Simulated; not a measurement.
Compare A (`FC1CCOC1`) with its isomer B (`CO/C(C)=C\F`).

Program: an electronic-structure code. Geometries: PBE0-D4/def2-TZVP. ΔE: electronic, gas phase. CCSD(T)/CBS adds triple-zeta CCSD(T) − MP2 to the extrapolated MP2 energy (def2 sets, frozen cores). DFT in def2-TZVPP. B3LYP here is the variant with VWN-RPA as its local correlation; programs differ in this. One conformer a species, not always the lowest.

A:

```xyz
13

F    -1.572   -1.005    0.689
C    -0.313   -0.446    0.887
C    -0.311    0.978    0.370
C    -0.025    0.755   -1.105
O     0.922   -0.297   -1.129
C     0.701   -1.140   -0.011
H    -0.090   -0.540    1.952
H     0.506    1.535    0.836
H    -1.253    1.484    0.579
H    -0.940    0.467   -1.640
H     0.416    1.618   -1.606
H     0.304   -2.112   -0.323
H     1.655   -1.297    0.501
```

B:

Z-matrix (Å, degrees):
```
C
O 1 1.416
H 1 1.092 2 111.4
H 1 1.092 2 111.4 3 -122.2
H 1 1.089 2 105.7 3 118.9
C 2 1.348 1 119.9 3 61.6
C 6 1.333 2 129.1 1 -0.8
C 6 1.490 2 111.0 1 179.2
F 7 1.349 6 125.2 2 -0.1
H 7 1.080 6 121.9 2 180.0
H 8 1.089 6 111.3 2 179.9
H 8 1.093 6 110.1 2 -59.4
H 8 1.093 6 110.1 2 59.1
```

(1) Which isomer does CCSD(T)/CBS put lower? Give the gap. (Estimate.)

(2) Give E(B) − E(A) in kJ/mol with PBE0-D4, B2PLYP, PBE-D4, B3LYP, r2SCAN-D4, HF/def2-TZVPP, ωB97M-V. (Estimate.)

Largest T1 diagnostic: 0.012.

Answers

(1) The calculation gave: A, by 78.3 kJ/mol.

(2) The calculation gave: PBE0-D4 82.4, B2PLYP 67.0, PBE-D4 67.7, B3LYP 57.6, r2SCAN-D4 71.4, HF/def2-TZVPP 73.1, ωB97M-V 79.3. None reverses the order clearly.

From PBE to PBE0 (25 % exact exchange), in def2-TZVPP and without D4, E(B) − E(A) moves by +15.1 kJ/mol. In def2-TZVPP, CCSD(T) changes the Hartree–Fock value by +5.4 kJ/mol (the triples alone add −2.8 kJ/mol) and MP2 changes it by +10.9 kJ/mol.

Wall-clock times of runs on species here (13 atoms): PBE0-D4/def2-TZVPP single point (2 runs), 3.3 to 5 s each; PBE-D4/def2-TZVPP single point (2 runs), 3.2 to 5.5 s each; wB97M-V/def2-TZVPP single point (2 runs), 11 to 16 s each; B97M-V/def2-TZVPP single point, 14 s; PBE0-D4/def2-TZVP vibrational analysis, 4.8 min; CCSD(T)/def2-TZVPP single point (2 runs), 4 to 7.5 min each. They ran on 4 threads of AMD EPYC 7R43 or Intel Xeon Platinum 8259CL. The hosts were shared, and the program was a development build.
